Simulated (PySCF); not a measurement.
Some computed properties have been withheld. Give your best values.

Compound: allylamine, C3H7N.
SMILES: `C=CCN`

Conformer (atom-mapped SMILES and torsion angles): `[CH2:1]=[CH:2][CH2:3][NH2:4]`: C1–C2–C3–N4 128°, H–N4–C3–C2 -68°, H–N4–C3–C2 174°.

| property | level | value |
| --- | --- | --- |
| point group | PBE0-D3(BJ)/def2-SVP | C1 |
| rotational constants A, B, C | PBE0-D3(BJ)/def2-SVP | 25.981, 4.237, 4.104 GHz |
| dipole moment | PBE0/def2-SVPD | ? |
| HOMO energy | PBE0/def2-SVPD | -7.01 eV |
| LUMO energy | PBE0/def2-SVPD | 0.16 eV |
| lowest singlet excitation | TDDFT PBE0/def2-SVPD | ? |
| strongest line among the 10 lowest singlet transitions | TDDFT PBE0/def2-SVPD | ? |
| lowest triplet excitation (Tamm–Dancoff) | TDA PBE0/def2-SVPD | 4.35 eV |
| static isotropic polarisability | PBE0/def2-SVPD | 48.7 au |
| vertical ionisation energy | ΔSCF PBE0/def2-SVPD | 9.24 eV |
| electronic spatial extent ⟨r²⟩ about the centre of nuclear charge | PBE0/def2-SVPD | 348 bohr² |
| 13C chemical shifts (computed TMS as zero) by class | GIAO HF/pcSseg-2 | 153.9 (1 C), 122.0 (1 C), 46.0 (1 C) ppm |
| 1H chemical shifts (computed TMS as zero) by class | GIAO HF/pcSseg-2 | 6.30 (1 H), 5.31 (1 H), 5.18 (1 H), 3.07 (2 H), 0.57 (2 H) ppm |
| isotropic shieldings of nuclei other than C and H, by class | GIAO HF/pcSseg-2 | 234 (1 N) ppm |
| largest of the computed one-bond spin–spin couplings (means over like bonds) | B3LYP/pcJ-1, spin–dipole term left out for some pairs | 13C–1H +168.7, 13C–1H +163.0, 13C–1H +162.6, 13C–1H +135.6 (×2), 13C–13C +76.4, 15N–1H -65.6 (×2), 13C–13C +48.1, 15N–13C -5.5 Hz |
| core binding energies | ΔSCF SCAN, pcX-2 on the ionised atom, pcseg-1 elsewhere, spin-free X2C | C1s 290.2, C1s 290.5, C1s 291.6, N1s 405.0 eV |

Electronic properties: PySCF, gas phase, density fitting. Isolated species at its PBE0-D3(BJ)/def2-SVP geometry (one conformer only). NMR classes are plain means over equivalent atoms (diastereotopic ones count apart unless rotation or inversion swaps them), as if these changed places fast; in this geometry the members of some classes differ.

Question: What is the strongest line among the 10 lowest singlet transitions?

Answer: S3 at 7.28 eV (170 nm, f = 0.165).

Question: What is the dipole moment?

Answer: 1.26 D.

Question: Give the lowest singlet excitation.

Answer: 5.90 eV (210 nm, f = 0.020).

 The ΔSCF ionisation energy exceeds −ε(HOMO) by 2.23 eV with PBE0. The vertical singlet–triplet gap S1 − T1 is 1.55 eV (TDDFT singlet less Tamm–Dancoff triplet; S1: HOMO→LUMO, weight 0.94; T1: HOMO−1→LUMO, weight 0.75). The polarisability is 7.22 Å³ as a volume (1 au = 0.148185 Å³), or 1.52 au for each of the 32 electrons.

Run times: 5 timed runs behind this (inputs of 11 atoms) needed 9 to 44 s of wall time each (median 20 s), on one thread of Arm Neoverse V1. Among them: HF/pcSseg-2 NMR shielding, 9 s; B3LYP/pcJ-1 indirect spin-spin coupling, 12 s; PBE0-D3(BJ)/def2-SVP geometry optimisation, 24 s; TDDFT PBE0/def2-SVPD, 44 s. This isn't a like-for-like benchmark. The hosts were shared with other jobs.
